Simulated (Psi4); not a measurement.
**CCSD(T)/cc-pVTZ (sweep point 9) run of H3O+ (oxonium)**

What is the vertical singlet–triplet gap of H3O+ (oxonium) at CCSD(T)/cc-pVTZ (sweep point 9)? 

The calculation is run with Psi4 1.11.

## (1) Starting point

H3O+: 4 atoms, total charge +1, spin state singlet. SMILES: `[OH3+]`. Geometry: relaxed at PBE0-D4/def2-TZVP.

Bond lengths: O1–H2 0.978 Å, O1–H3 0.978 Å, O1–H4 0.978 Å. Angles: H2–O1–H3 113.0°, H2–O1–H4 113.0°, H3–O1–H4 113.0°.

## (2) The energy at CCSD(T)/cc-pVTZ (sweep point 9)

job.py reads:

```python
import psi4

psi4.set_memory(1600000000)
psi4.set_num_threads(1)
psi4.set_output_file('h3o.out', False)

geom = psi4.geometry("""
1 1
O      0.181970    -0.056700    -0.052760
H      0.219060     0.918440     0.015140
H     -0.408890    -0.368290    -0.767380
H      0.007860    -0.493450     0.805020
units angstrom
symmetry c1
""")

psi4.set_options({
    'basis': 'cc-pVTZ',
    'reference': 'rhf',
    'puream': True,
    'scf_type': 'pk',
    'num_frozen_docc': 1,
})

e_tot = psi4.energy("ccsd(t)")
print(f'ccsd(t) energy: {e_tot:.10f} Eh')
```

Launch:

```
$ python job.py
```

h3o.out, cut to the lines that bear on the results:

```text
[...]
  Running in c1 symmetry.
[...]
  Nuclear repulsion =   13.956307360664804
[...]
  Multiplicity = 1
[...]
  Nalpha       = 5
  Nbeta        = 5
[...]
    Number of basis functions: 72
[...]
   @RHF iter   1:   -76.29997372030591    2.89617e-02   3.99571e-03 DIIS/ADIIS
[...]
   @RHF iter   9:   -76.33918846810445   -2.27374e-12   3.92212e-09 DIIS
[...]
    Orbital Energies [Eh]
    ---------------------
    Doubly Occupied:
       1A    -21.000925     2A     -1.798446     3A     -1.134162
       4A     -1.134131     5A     -0.951310
[...]
  @RHF Final Energy:   -76.33918846810445
   => Energetics <=
    Nuclear Repulsion Energy =             13.9563073606648036
    One-Electron Energy =                -128.5530428364761519
    Two-Electron Energy =                  38.2575470077068900
    Total Energy =                        -76.3391884681044530
[...]
 Multipole Moments:
 ------------------------------------------------------------------------------------
     Multipole            Electronic (a.u.)      Nuclear  (a.u.)        Total (a.u.)
 ------------------------------------------------------------------------------------
 L = 1.  Multiply by 2.5417464519 to convert [e a0] to [Debye]
 Dipole X            :         -0.0043538           -0.5737000           -0.5780538
 Dipole Y            :          0.0013841            0.1787591            0.1801432
 Dipole Z            :          0.0012380            0.1663531            0.1675911
 Magnitude           :                                                    0.6282392
[...]
      * MP2 total energy                      =  -76.596049201261295
[...]
      * CCSD total energy                     =  -76.604374563262851
[...]
      * CCSD(T) total energy                  =  -76.611368955096964
```

On the terminal:

```text
ccsd(t) energy: -76.6113689551 Eh
```

It took 7.8 s on 1 thread of Intel Xeon at 2.70GHz, shared host; peak memory 0.51 GiB.

## (3) The triplet

calc.py reads:

```python
import psi4

psi4.set_memory('1600 MB')
psi4.set_num_threads(1)
psi4.set_output_file('run.log', False)

molecule = psi4.geometry("""
1 3
O      0.181970    -0.056700    -0.052760
H      0.219060     0.918440     0.015140
H     -0.408890    -0.368290    -0.767380
H      0.007860    -0.493450     0.805020
units angstrom
symmetry c1
""")

psi4.set_options({
    'basis': 'cc-pVTZ',
    'reference': 'uhf',
    'puream': True,
    'scf_type': 'pk',
    'num_frozen_docc': 1,
    'maxiter': 100,
})

E, wfn = psi4.energy('ccsd(t)', molecule=molecule, return_wfn=True)
print('E =', round(E, 9))
for k, v in sorted(psi4.core.scalar_variables().items()):
    print(f'{k:45s} {v:18.10f}')
```

Launch:

```
$ python calc.py
```

run.log, cut to the lines that bear on the results:

```text
[...]
  Running in c1 symmetry.
[...]
  Nuclear repulsion =   13.956307360664804
[...]
  Multiplicity = 3
[...]
  Nalpha       = 6
  Nbeta        = 4
[...]
    Number of basis functions: 72
[...]
   @UHF iter   1:   -75.89968177354457    4.29254e-01   4.70629e-03 DIIS/ADIIS
[...]
   @UHF iter  11:   -75.96060333771105   -1.78488e-11   9.76340e-09 DIIS
[...]
   @S^2 Observed:                2.004319024E+00
[...]
    Orbital Energies [Eh]
    ---------------------
    Alpha Occupied:
       1A    -21.250816     2A     -2.058413     3A     -1.321892
       4A     -1.321868     5A     -1.280178     6A     -0.475012
    Alpha Virtual:
       7A     -0.143558     8A     -0.143550     9A      0.126004
      10A      0.126032    11A      0.180438    12A      0.203625
      13A      0.360568    14A      0.360614    15A      0.367242
      16A      0.367262    17A      0.529924    18A      0.746062
      19A      0.858401    20A      0.858452    21A      0.930554
      22A      1.077877    23A      1.103954    24A      1.103993
      25A      1.579542    26A      1.579572    27A      1.648869
[...]
  @UHF Final Energy:   -75.96060333771105
   => Energetics <=
    Nuclear Repulsion Energy =             13.9563073606648036
    One-Electron Energy =                -126.5295079492571233
    Two-Electron Energy =                  36.6125972508812652
    Total Energy =                        -75.9606033377110492
  UHF NO Occupations:
  HONO-2 :    4  A 1.9981583
  HONO-1 :    5  A 1.0000000
[...]
 Multipole Moments:
 ------------------------------------------------------------------------------------
     Multipole            Electronic (a.u.)      Nuclear  (a.u.)        Total (a.u.)
 ------------------------------------------------------------------------------------
 L = 1.  Multiply by 2.5417464519 to convert [e a0] to [Debye]
 Dipole X            :          0.4969181           -0.5737000           -0.0767819
 Dipole Y            :         -0.1548907            0.1787591            0.0238683
 Dipole Z            :         -0.1439851            0.1663531            0.0223680
 Magnitude           :                                                    0.0834595
[...]
      * MP2 total energy                      =  -76.177023669759038
[...]
      * CCSD total energy                     =  -76.193454407682566
[...]
      * CCSD(T) total energy                     =  -76.199653001926350
```

It took 17 s on 1 thread of Intel Xeon at 2.70GHz, shared host; peak memory 0.53 GiB.

## (4) What came out

At CCSD(T)/cc-pVTZ (sweep point 9), 1 core orbital frozen:

| quantity | value |
| --- | --- |
| singlet: total energy | -76.61137 Eh |
| singlet: HOMO energy (Hartree–Fock orbitals) | -25.89 eV |
| singlet: LUMO energy (Hartree–Fock orbitals) | -3.93 eV |
| singlet: HOMO–LUMO gap (Hartree–Fock orbitals) | 21.96 eV |
| singlet: correlation energy (1 core orbital frozen) | -272.2 mEh |
| singlet: (T) correction | -6.99 mEh |
| singlet: T1 diagnostic | 0.006 |
| triplet: total energy | -76.19965 Eh |
| triplet: HOMO energy (Hartree–Fock orbitals) (highest over α and β) | -12.93 eV |
| triplet: LUMO energy (Hartree–Fock orbitals) (lowest over α and β) | -11.75 eV |
| triplet: correlation energy (1 core orbital frozen) | -239.0 mEh |
| triplet: (T) correction | -6.20 mEh |
| triplet: ⟨S²⟩ of the reference determinant | 2.004 |
| triplet: T1 diagnostic | 0.013 |
| vertical energy of the triplet above the singlet | 11.203 eV |

**Reading.** At this shape the triplet lies 11.20 eV (1081 kJ/mol) above the singlet. The triples (singlet) make up 2.6 % of the correlation energy. The triples (triplet) make up 2.6 % of the correlation energy.
